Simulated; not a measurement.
B₂H₄O (`BBO`). Charge 0, multiplicity 1.

```xyz
7

B    -0.371    1.144    0.136
B     0.299   -0.365   -0.117
O    -0.348   -1.525    0.163
H    -0.202    1.752    1.156
H    -0.969    1.726   -0.726
H     1.422   -0.422   -0.574
H     0.169   -2.309   -0.037
```

Question: List the harmonic frequencies (cm⁻¹, unscaled) at PBE0-D4/def2-TZVP. (An estimate is asked.)

Answer: The calculation gave: 249, 295, 413, 710, 742, 924, 942, 1024, 1162, 1191, 1399, 2483, 2570, 2636, 3871.

Question: Is this a minimum?

Answer: Yes, all 15 modes are real.

Question: Give the ideal-gas thermochemistry at 298.15 K and 1 bar (rigid rotor, harmonic oscillator; point group Cs, symmetry number 1).

Answer: Zero-point energy 123.3 kJ/mol; H(298) − E = 137.4 kJ/mol; entropy 269.0 J/(mol·K), of which translation 155.4, rotation 92.3, vibration 21.3; G(298) − E = 57.2 kJ/mol.

Question: And at 400, 500, 600, 800 and 1000 K?

Answer: 
| T (K) | H − E (kJ/mol) | S (J/mol/K) | G − E (kJ/mol) |
| --- | --- | --- | --- |
| 400 | 145.0 | 290.9 | 28.6 |
| 500 | 153.7 | 310.2 | -1.4 |
| 600 | 163.3 | 327.8 | -33.3 |
| 800 | 184.9 | 358.7 | -102.1 |
| 1000 | 208.7 | 385.2 | -176.5 |

Wall times of runs on this molecule (7 atoms): PBE0-D4/def2-TZVP relaxation, 8.5 s; PBE0-D4/def2-TZVP vibrational analysis, 35 s. They ran on 2 threads of Arm Neoverse V2. The hosts were shared, and the program was a development build.
